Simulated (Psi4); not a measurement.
# SVWN5/def2-TZVP run of AlH2OF (SMILES [OH][AlH][F])

Aim: the energy change on altering one bond length of AlH2OF at SVWN5/def2-TZVP, from 2 runs. The job is set up through a Python script.

The calculation is run with Psi4 1.11.

## 1. The system as given

The species is AlH2OF (5 atoms), meant as a singlet with charge 0. As SMILES, `[OH][AlH][F]`. Geometry: a GFN2-xTB relaxation, a rough one for these elements and not checked as a minimum. This is one conformer, not always the lowest.

Bond lengths: O1–Al2 1.635 Å, Al2–F3 1.650 Å, O1–H4 0.946 Å, Al2–H5 1.492 Å. Angles: O1–Al2–F3 123.4°, O1–Al2–H5 119.8°, F3–Al2–H5 116.9°, Al2–O1–H4 177.6°.

## 2. Energy and gradient at SVWN5/def2-TZVP

Input file run.py:

```python
import psi4

psi4.set_memory('1600 MB')
psi4.set_num_threads(1)
psi4.core.set_output_file('alfh2o.out', False)

molecule = psi4.geometry("""
0 1
O     -1.021720     0.325810    -0.327270
Al     0.472970    -0.139110     0.144100
F      0.778780    -1.566900     0.912060
H     -1.871140     0.628670    -0.614330
H      1.641100     0.751530    -0.114560
symmetry c1
no_reorient
no_com
""")

psi4.set_options({
    'basis': 'def2-TZVP',
    'reference': 'rks',
    'puream': True,
    'e_convergence': 1e-09,
    'd_convergence': 1e-08,
    'scf_type': 'pk',
    'dft_radial_points': 99,
    'dft_spherical_points': 590,
})

result = psi4.gradient('scf', dft_functional={"name": "SVWN5", "x_functionals": {"LDA_X": {}}, "c_functionals": {"LDA_C_VWN": {}}})
print('gradient / Eh bohr^-1')
print(result.np.round(6))
```

Command:

```console
python run.py
```

alfh2o.out:

```text
[...]
  Running in c1 symmetry.
[...]
  Nuclear repulsion =  100.879089140493420
[...]
  Multiplicity = 1
[...]
  Nalpha       = 16
  Nbeta        = 16
[...]
    Number of basis functions: 111
[...]
   @RKS iter   1:  -416.31115026472554   -2.50516e-01   9.38720e-03 DIIS/ADIIS
[...]
   @RKS iter  12:  -416.67953321408265   -4.09273e-12   2.23898e-09 DIIS
[...]
    Orbital Energies [Eh]
    ---------------------
    Doubly Occupied:
       1A    -55.103816     2A    -24.055787     3A    -18.604059
       4A     -3.909548     5A     -2.543813     6A     -2.537117
       7A     -2.535681     8A     -1.030553     9A     -0.895848
      10A     -0.505869    11A     -0.398764    12A     -0.355509
      13A     -0.354373    14A     -0.313095    15A     -0.303469
      16A     -0.285670
[...]
  @RKS Final Energy:  -416.67953321408265
   => Energetics <=
    Nuclear Repulsion Energy =            100.8790891404934200
    One-Electron Energy =                -782.9618902361529535
    Two-Electron Energy =                 301.6743008086621103
    DFT Exchange-Correlation Energy =     -36.2710329270852370
    Empirical Dispersion Energy =           0.0000000000000000
    VV10 Nonlocal Energy =                  0.0000000000000000
    Total Energy =                       -416.6795332140826531
[...]
 Multipole Moments:
 ------------------------------------------------------------------------------------
     Multipole            Electronic (a.u.)      Nuclear  (a.u.)        Total (a.u.)
 ------------------------------------------------------------------------------------
 L = 1.  Multiply by 2.5417464519 to convert [e a0] to [Debye]
 Dipole X            :         -9.5563514            8.9834367           -0.5729146
 Dipole Y            :         23.1134327          -22.5328109            0.5806218
 Dipole Z            :        -13.1130622           12.7269086           -0.3861536
 Magnitude           :                                                    0.9024785
[...]
  -Total Gradient:
     Atom            X                  Y                   Z
    ------   -----------------  -----------------  -----------------
       1       -0.005434611901     0.003354157599    -0.002511736191
       2        0.012170715724     0.015715751438    -0.006077594487
       3        0.003092808916    -0.002405034599     0.001756912845
       4        0.010476583809    -0.002323561054     0.002845027713
       5       -0.020338651316    -0.014291446390     0.003955286090
[...]
```

On the terminal:

```text
gradient / Eh bohr^-1
[[-0.005435  0.003354 -0.002512]
 [ 0.012171  0.015716 -0.006078]
 [ 0.003093 -0.002405  0.001757]
 [ 0.010477 -0.002324  0.002845]
 [-0.020339 -0.014291  0.003955]]
```

Wall time 11 s (1 thread of Intel Xeon 6975P-C (Granite Rapids), shared host); peak memory 0.6 GiB.

## 3. The distorted shape: a single-point energy at SVWN5/def2-TZVP

Input file alfh2o.xyz:

```xyz
5
AlFH2O
O     -1.372164     0.058614    -0.249671
Al     0.122526    -0.406306     0.221699
F      0.428336    -1.834096     0.989659
H     -2.221584     0.361474    -0.536731
H      1.641100     0.751530    -0.114560
```

Input file alfh2o.py:

```python
import psi4

psi4.set_memory('1600 MB')
psi4.set_num_threads(1)
psi4.core.set_output_file('alfh2o.out', False)

with open('alfh2o.xyz') as f:
    atoms = ''.join(f.readlines()[2:])
molecule = psi4.geometry('0 1\n' + atoms + 'symmetry c1\nno_reorient\nno_com')

psi4.set_options({
    'basis': 'def2-TZVP',
    'puream': True,
    'e_convergence': 1e-09,
    'd_convergence': 1e-08,
    'scf_type': 'pk',
    'dft_radial_points': 99,
    'dft_spherical_points': 590,
})

e, wfn = psi4.energy('scf', dft_functional={"name": "SVWN5", "x_functionals": {"LDA_X": {}}, "c_functionals": {"LDA_C_VWN": {}}}, return_wfn=True)
psi4.oeprop(wfn, 'QUADRUPOLE', 'MULLIKEN_CHARGES', 'LOWDIN_CHARGES', title='SCF')
print(f'scf energy: {e:.10f} Eh')
```

Command:

```console
python alfh2o.py
```

alfh2o.out:

```text
[...]
  Running in c1 symmetry.
[...]
  Nuclear repulsion =   99.381123503828192
[...]
  Multiplicity = 1
[...]
  Nalpha       = 16
  Nbeta        = 16
[...]
    Number of basis functions: 111
[...]
   @RKS iter   1:  -416.29247218121736   -2.83724e-01   9.41604e-03 ADIIS/DIIS
[...]
   @RKS iter  12:  -416.65983060520819   -1.48361e-11   4.30026e-09 DIIS
[...]
    Orbital Energies [Eh]
    ---------------------
    Doubly Occupied:
       1A    -55.132877     2A    -24.065345     3A    -18.611606
       4A     -3.932968     5A     -2.567195     6A     -2.560520
       7A     -2.559670     8A     -1.039295     9A     -0.902775
      10A     -0.512630    11A     -0.405654    12A     -0.362244
      13A     -0.359963    14A     -0.310104    15A     -0.306861
      16A     -0.268051
[...]
  @RKS Final Energy:  -416.65983060520819
   => Energetics <=
    Nuclear Repulsion Energy =             99.3811235038281922
    One-Electron Energy =                -779.6519119291368725
    Two-Electron Energy =                 299.8018119144550155
    DFT Exchange-Correlation Energy =     -36.1908540943545844
    Empirical Dispersion Energy =           0.0000000000000000
    VV10 Nonlocal Energy =                  0.0000000000000000
    Total Energy =                       -416.6598306052081853
[...]
 Multipole Moments:
 ------------------------------------------------------------------------------------
     Multipole            Electronic (a.u.)      Nuclear  (a.u.)        Total (a.u.)
 ------------------------------------------------------------------------------------
 L = 1.  Multiply by 2.5417464519 to convert [e a0] to [Debye]
 Dipole X            :         10.8082817          -11.5461019           -0.7378202
 Dipole Y            :         38.6462858          -38.1855560            0.4607299
 Dipole Z            :        -17.6249763           17.2727752           -0.3522011
 Magnitude           :                                                    0.9384542
 L = 2.  Multiply by 1.3450342976 to convert [e a0^2] to [Debye ang]
 Quadrupole XX       :       -103.1428210           87.6258126          -15.5170084
 Quadrupole XY       :         27.4741432          -28.3213898           -0.8472465
[...]
  Mulliken Charges: (a.u.)
   Center  Symbol    Alpha    Beta     Spin     Total
       1     O     4.23764  4.23764  0.00000 -0.47527
       2    AL     6.24060  6.24060  0.00000  0.51880
       3     F     4.64187  4.64187  0.00000 -0.28374
       4     H     0.33690  0.33690  0.00000  0.32620
       5     H     0.54299  0.54299  0.00000 -0.08598
   Total alpha = 16.00000, Total beta = 16.00000, Total charge =  0.00000
  Lowdin Charges: (a.u.)
   Center  Symbol    Alpha    Beta     Spin     Total
       1     O     4.02825  4.02825  0.00000 -0.05649
[...]
```

On the terminal:

```text
scf energy: -416.6598306052 Eh
```

Wall time 6.9 s (1 thread of Intel Xeon 6975P-C (Granite Rapids), shared host); peak memory 0.6 GiB.

## 4. Summary of results

At SVWN5/def2-TZVP:

| quantity | value |
| --- | --- |
| first shape: total energy | -416.67953 Eh |
| first shape: dipole moment | 2.29 D |
| first shape: HOMO energy | -7.77 eV |
| first shape: LUMO energy | -1.23 eV |
| first shape: HOMO–LUMO gap | 6.54 eV |
| first shape: largest force on an atom | 1.294 eV/Å |
| distorted shape: total energy | -416.65983 Eh |
| distorted shape: dipole moment | 2.39 D |
| distorted shape: HOMO energy | -7.29 eV |
| distorted shape: LUMO energy | -1.91 eV |
| distorted shape: HOMO–LUMO gap | 5.39 eV |
| energy change with the Al2–H5 bond stretched from 1.492 to 1.939 Å | 0.536 eV |

With the Al2–H5 bond stretched from 1.492 to 1.939 Å the energy rises by 0.54 eV (51.7 kJ/mol). The first shape isn't relaxed at this level, so the change isn't measured from a minimum. The largest force (first shape) is 1.29 eV/Å: the shape isn't a stationary point for this species at this level.
